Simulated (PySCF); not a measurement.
## Two-photon absorption: `[o+]1ccccc1`, [C5H5O]+, charge +1

Geometry:
| atom | x (Å) | y (Å) | z (Å) |
| --- | --- | --- | --- |
| C1 | -0.385 | 1.127 | 0.060 |
| C2 | -1.292 | 0.067 | 0.042 |
| C3 | -0.789 | -1.216 | -0.032 |
| O4 | 0.497 | -1.450 | -0.084 |
| C5 | 1.369 | -0.475 | -0.067 |
| C6 | 0.980 | 0.847 | 0.004 |
| H7 | -0.735 | 2.147 | 0.116 |
| H8 | -2.357 | 0.233 | 0.085 |
| H9 | -1.403 | -2.109 | -0.052 |
| H10 | 2.401 | -0.802 | -0.114 |
| H11 | 1.719 | 1.633 | 0.015 |

Total charge +1.

The calculation used TDDFT CAM-B3LYP/def2-SVPD excited states, vertical, gas phase (PySCF 2.14.0). Geometry: GFN2-xTB.

Give the one- and two-photon strengths of the lowest singlets.

δ for parallel linear polarisation; σ at the peak of a Lorentzian of half width 0.1 eV, single beam; Ω is circular over linear.
```
state  E (eV)      f  photon λ (nm)  δ (au)  σ (GM)     Ω                                main
   S1    5.31  0.143            467    2.45    0.03  1.50                      HOMO→LUMO 0.94
   S2    6.24  0.003            397    <0.1    0.00     –                    HOMO−2→LUMO 0.99
   S3    6.46  0.004            384    43.4    0.67  1.13  HOMO−1→LUMO 0.64, HOMO→LUMO+1 0.35
   S4    7.18  0.000            345    <0.1    0.00     –                    HOMO−3→LUMO 0.98
   S5    7.62  0.509            325    2.78    0.06  0.84  HOMO→LUMO+1 0.62, HOMO−1→LUMO 0.34
```

Among these, the strongest one-photon state is S5, the strongest two-photon state S3.

The PySCF run behind this (11 atoms in its input) took 15 s on one thread of Arm Neoverse V2. The host was shared, so the time is rough.
